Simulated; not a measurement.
in.yaml

```yaml
crystal:
  periodic: [false, false, false]
  atoms:
    - {symbol: Ge, position_ang: [0.001676, -0.008929, 0.319644]}
    - {symbol: O, position_ang: [0.000843, 0.091935, -1.470820]}
    - {symbol: H, position_ang: [1.308492, -0.714228, 0.743300]}
    - {symbol: H, position_ang: [-0.053970, 1.426783, 0.770554]}
    - {symbol: H, position_ang: [-1.356039, -0.760863, 0.721614]}
    - {symbol: H, position_ang: [-0.032644, -0.767524, -1.924643]}
basis:
  gaussian: {orbitals: cc-pVDZ}
magnetization: {spin_polarized: false}
hamiltonian: {pseudopotentials: {relativity: scalar}}
correlation: {method: bccd, electrons: outside_noble_gas, diis_vectors: 4}
accuracy: high
```

```sh
$ dft run in.yaml --threads 1 --pin off --events-out ev --progress --plain --max-ram 2393MiB
```

(1) Roughly how long does this take on 1 thread of Intel Xeon, shared host, and how much host memory?

```
1358 factors; integrals over basis functions are off by at most 4.7e-9 eV
mean field evaluation 1: about -59038.0583 eV, gradient 3.3e1 eV
mean field evaluation 2: about -59038.0865 eV, gradient 3.3e1 eV
mean field evaluation 4: about -59040.3204 eV, gradient 2.0e0 eV
mean field evaluation 8: about -59040.3380 eV, gradient 3.0e-4 eV
mean field evaluation 16: about -59040.2819 eV, gradient 1.9e0 eV
mean field -59040.33803228 eV, -2169.6924037079 hartree, gradient 3.5e-8 eV, S^2 0.000000; 0 other end points of the search recorded, 0 dependent functions left out
15 core orbitals not correlated: weight in the atoms' cores, before any rotation towards them, 0.993 or more for the frozen orbitals, at most 0.006 for the correlated occupied ones
reference -59040.33803228 eV, -2169.6924037079 hartree; 7, 7 occupied and 39, 39 virtual orbitals, 1358 factors
second order -8.07289092 eV of doubles, -0.00000000 eV of singles
cycle   1  -8.49050078 eV  change   -4.2e-1 eV  update   7.3e-2
cycle   2  -8.73667659 eV  change   -2.5e-1 eV  update   2.3e-2
cycle   3  -8.80354882 eV  change   -6.7e-2 eV  update   1.3e-2
cycle   4  -8.79895242 eV  change    4.6e-3 eV  update   2.7e-3
cycle   5  -8.79762421 eV  change    1.3e-3 eV  update   1.0e-3
cycle   6  -8.79747483 eV  change    1.5e-4 eV  update   3.1e-4
cycle   7  -8.79740080 eV  change    7.4e-5 eV  update   1.1e-4
cycle   8  -8.79744438 eV  change   -4.4e-5 eV  update   4.0e-5
cycle   9  -8.79746441 eV  change   -2.0e-5 eV  update   1.3e-5
cycle  10  -8.79747562 eV  change   -1.1e-5 eV  update   5.2e-6
cycle  11  -8.79747832 eV  change   -2.7e-6 eV  update   1.8e-6
cycle  12  -8.79747912 eV  change   -8.0e-7 eV  update   7.9e-7
cycle  13  -8.79747902 eV  change    1.0e-7 eV  update   2.7e-7
cycle  14  -8.79747902 eV  change  -5.3e-10 eV  update   1.1e-7
cycle  15  -8.79747897 eV  change    5.0e-8 eV  update   5.2e-8
cycle  16  -8.79747896 eV  change    1.0e-8 eV  update   2.9e-8
cycle  17  -8.79747897 eV  change   -1.7e-8 eV  update   1.9e-8
cycle  18  -8.79747905 eV  change   -7.2e-8 eV  update   9.5e-8
cycle  19  -8.79747909 eV  change   -4.0e-8 eV  update   2.5e-8
cycle  20  -8.79747910 eV  change   -1.3e-8 eV  update   8.0e-9
cycle  21  -8.79747910 eV  change  -1.0e-10 eV  update   3.1e-9
cycle  22  -8.79747910 eV  change  -8.1e-10 eV  update   1.1e-9
Total energy: -59049.13551138 eV, -2170.0157051016 hartree
Relativity: scalar
```

Answers

(1) 9 s wall and 0.22 GiB.
